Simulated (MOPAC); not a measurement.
# C3H5O (SMILES CC1[CH]O1) at PM6

What is the electrostatic solvation energy at fixed shape (COSMO, dmso) of C3H5O at PM6? 

The results are computed with MOPAC 23.2.5.

4 further runs of the same task are left out: 2 that didn't finish, 2 set aside as unsound or not needed.

### 1 The system as given

C3H5O: 9 atoms, total charge 0, spin state doublet. SMILES: `CC1[CH]O1`. The shape is that of a GFN2-xTB optimisation.

Bond lengths: C1–C2 1.505 Å, C2–C3 1.448 Å, C2–O4 1.433 Å, C3–O4 1.357 Å, C1–H5 1.088 Å, C1–H6 1.088 Å, C1–H7 1.087 Å, C2–H8 1.090 Å, C3–H9 1.074 Å. Some angles: C1–C2–C3 120.8°, C1–C2–O4 117.4°, C3–C2–O4 56.2°, C2–C3–O4 61.3°, C2–O4–C3 62.5°, C1–C2–H8 115.3°, C3–C2–H8 120.0°, O4–C2–H8 113.1°, C2–C1–H5 110.5°, C2–C1–H6 109.4°.

### 2 Energy and forces at PM6

Contents of calc.mop:

```
PM6 BONDS DISP GRADIENTS 1SCF AUX(PRECISION=9) THREADS=1
PM6 gradient
CC1[CH]O1
C     -0.338100 +1     0.830270 +1    -0.702850 +1
C     -0.146240 +1    -0.454010 +1     0.058600 +1
C      0.736860 +1    -0.512280 +1     1.204990 +1
O      1.156830 +1    -1.049380 +1     0.031800 +1
H     -0.506860 +1     0.626940 +1    -1.757880 +1
H     -1.199710 +1     1.361170 +1    -0.304630 +1
H      0.544050 +1     1.457560 +1    -0.600770 +1
H     -0.950300 +1    -1.181810 +1    -0.046350 +1
H      0.703470 +1    -1.078450 +1     2.117100 +1
```

Run with:

```
$ mopac calc.mop
```

calc.out:

```text
MOPAC v23.2.5
PM6 CALCULATION RESULTS
[...]
           Empirical Formula: C3 H5 O  =     9 atoms
      MOLECULAR POINT GROUP   :   C1
[...]
     SCF FIELD WAS ACHIEVED
[...]
                              SUM =         22.02343 KCAL/MOL = FINAL HEAT OF FORMATION
          TOTAL ENERGY            =       -724.12270 EV
          ELECTRONIC ENERGY       =      -2223.26254 EV
          CORE-CORE REPULSION     =       1499.13984 EV
          COSMO AREA              =         95.97 SQUARE ANGSTROMS
          COSMO VOLUME            =         79.60 CUBIC ANGSTROMS
          GRADIENT NORM           =        116.09290          =       38.69763 PER ATOM
          IONIZATION POTENTIAL    =          9.537838 EV
          ALPHA SOMO LUMO (EV)    =         -9.538  1.928
          BETA  SOMO LUMO (EV)    =        -11.152  0.338
          NO. OF ALPHA ELECTRONS  =         12
          NO. OF BETA  ELECTRONS  =         11
          MOLECULAR WEIGHT        =         57.0719         POINT GROUP:  C1
[...]
                             CARTESIAN COORDINATES
   1    C       -0.338100000     0.830270000    -0.702850000
   2    C       -0.146240000    -0.454010000     0.058600000
   3    C        0.736860000    -0.512280000     1.204990000
   4    O        1.156830000    -1.049380000     0.031800000
   5    H       -0.506860000     0.626940000    -1.757880000
   6    H       -1.199710000     1.361170000    -0.304630000
   7    H        0.544050000     1.457560000    -0.600770000
   8    H       -0.950300000    -1.181810000    -0.046350000
   9    H        0.703470000    -1.078450000     2.117100000
           Empirical Formula: C3 H5 O  =     9 atoms
      MOLECULAR POINT GROUP   :   C1
[...]
              NET ATOMIC CHARGES AND DIPOLE CONTRIBUTIONS
  ATOM NO.   TYPE          CHARGE      No. of ELECS.   s-Pop       p-Pop
    1          C          -0.487778        4.4878     1.08256     3.40521
    2          C           0.055390        3.9446     1.08615     2.85846
    3          C          -0.091907        4.0919     1.20095     2.89095
    4          O          -0.298353        6.2984     1.87952     4.41883
    5          H           0.166387        0.8336     0.83361
    6          H           0.167158        0.8328     0.83284
    7          H           0.177408        0.8226     0.82259
    8          H           0.140036        0.8600     0.85996
    9          H           0.171658        0.8283     0.82834
 DIPOLE           X         Y         Z       TOTAL
 POINT-CHG.    -2.194     0.816     0.638     2.426
 HYBRID         0.297    -0.625    -0.470     0.836
 SUM           -1.897     0.191     0.168     1.914
[...]
                    (S**2)  =    0.753419
[...]
 * JOB ENDED NORMALLY *
[...]
```

Wall time 0.02 s (1 thread of Intel Xeon 6975P-C (Granite Rapids), shared host).

### 3 A single-point energy at PM6 (COSMO dmso)

Contents of job.mop:

```
PM6 DOUBLET UHF EPS=46.8 1SCF AUX(PRECISION=9) THREADS=1
C3H5O charge 0

C
C 1 r2
C 2 r3 1 a3
O 3 r4 2 a4 1 d4
H 1 r5 2 a5 4 d5
H 1 r6 5 a6 2 d6
H 1 r7 6 a7 5 d7
H 2 r8 4 a8 3 d8
H 3 r9 4 a9 2 d9

r2 1.505321
r3 1.448265
a3 120.826890
r4 1.356918
a4 61.332000
d4 -104.263580
r5 1.087617
a5 110.546120
d5 81.941880
r6 1.087569
a6 108.875840
d6 -120.206060
r7 1.087245
a7 109.072860
d7 118.780010
r8 1.089596
a8 113.063240
d8 -111.594730
r9 1.074061
a9 122.357650
d9 124.303190
```

Run with:

```
$ mopac job.mop
```

job.out:

```text
MOPAC v23.2.5
PM6 CALCULATION RESULTS
[...]
           Empirical Formula: C3 H5 O  =     9 atoms
      MOLECULAR POINT GROUP   :   C1
[...]
     SCF FIELD WAS ACHIEVED
[...]
          FINAL HEAT OF FORMATION =         18.31639 KCAL/MOL =      76.63576 KJ/MOL
          VAN DER WAALS AREA      =         95.97 SQUARE ANGSTROMS
          DIELECTRIC ENERGY       =         -0.18913 EV
          COSMO AREA              =         95.97 SQUARE ANGSTROMS
          COSMO VOLUME            =         79.74 CUBIC ANGSTROMS
          IONIZATION POTENTIAL    =          9.805347 EV
          ALPHA SOMO LUMO (EV)    =         -9.805  1.773
          BETA  SOMO LUMO (EV)    =        -11.384  0.108
          NO. OF ALPHA ELECTRONS  =         12
          NO. OF BETA  ELECTRONS  =         11
          MOLECULAR WEIGHT        =         57.0719         POINT GROUP:  C1
[...]
                             CARTESIAN COORDINATES
   1    C        0.000000000     0.000000000     0.000000000
   2    C        1.505321000     0.000000000     0.000000000
   3    C        2.247478512     1.243653383     0.000000000
   4    O        2.165792654     0.534342037    -1.153876637
   5    H       -0.381711409    -0.855036993    -0.553280109
   6    H       -0.361323772    -0.053993217     1.024371121
   7    H       -0.371108796     0.912568776    -0.459998022
   8    H        1.970682053    -0.911299989     0.374420704
   9    H        3.187636882     1.526201476     0.435747455
           Empirical Formula: C3 H5 O  =     9 atoms
      MOLECULAR POINT GROUP   :   C1
[...]
              NET ATOMIC CHARGES AND DIPOLE CONTRIBUTIONS
  ATOM NO.   TYPE          CHARGE      No. of ELECS.   s-Pop       p-Pop
    1          C          -0.508787        4.5088     1.08503     3.42376
    2          C           0.079763        3.9202     1.09187     2.82837
    3          C          -0.093371        4.0934     1.21094     2.88243
    4          O          -0.368695        6.3687     1.87481     4.49389
    5          H           0.177808        0.8222     0.82219
    6          H           0.182827        0.8172     0.81717
    7          H           0.177938        0.8221     0.82206
    8          H           0.160861        0.8391     0.83914
    9          H           0.191656        0.8083     0.80834
 DIPOLE           X         Y         Z       TOTAL
 POINT-CHG.    -0.770    -0.801     2.768     2.982
 HYBRID         0.335    -0.370    -0.705     0.864
 SUM           -0.435    -1.171     2.063     2.412
[...]
                    (S**2)  =    0.753229
[...]
 * JOB ENDED NORMALLY *
[...]
```

Run time: 0.02 s. Hardware: 1 thread of Intel Xeon 6975P-C (Granite Rapids), shared host.

### 4 Results

At PM6:

| quantity | value |
| --- | --- |
| gas phase: total energy | -26.61102 Eh |
| gas phase: dipole moment | 1.91 D |
| gas phase: HOMO energy (over α and β) | -9.54 eV |
| gas phase: LUMO energy (over α and β) | 0.34 eV |
| gas phase: heat of formation at this unrelaxed shape | 22.0 kcal/mol |
| gas phase: ⟨S²⟩ | 0.753 |
| gas phase: largest force on an atom | 3.044 eV/Å |
| COSMO, dmso: dipole moment | 2.41 D |
| COSMO, dmso: HOMO energy (over α and β) | -9.80 eV |
| COSMO, dmso: LUMO energy (over α and β) | 0.11 eV |
| COSMO, dmso: heat of formation | 18.3 kcal/mol |
| COSMO, dmso: ⟨S²⟩ | 0.753 |
| energy change from gas to solvent at fixed shape | -0.161 eV |

In words: The solvent model (COSMO, dmso) lowers the energy by 0.16 eV (−3.7 kcal/mol) at the same shape. It holds the electrostatic part alone, without cavity or dispersion terms. The largest force (gas phase) is 3.04 eV/Å: the shape isn't a stationary point for this species at this level.
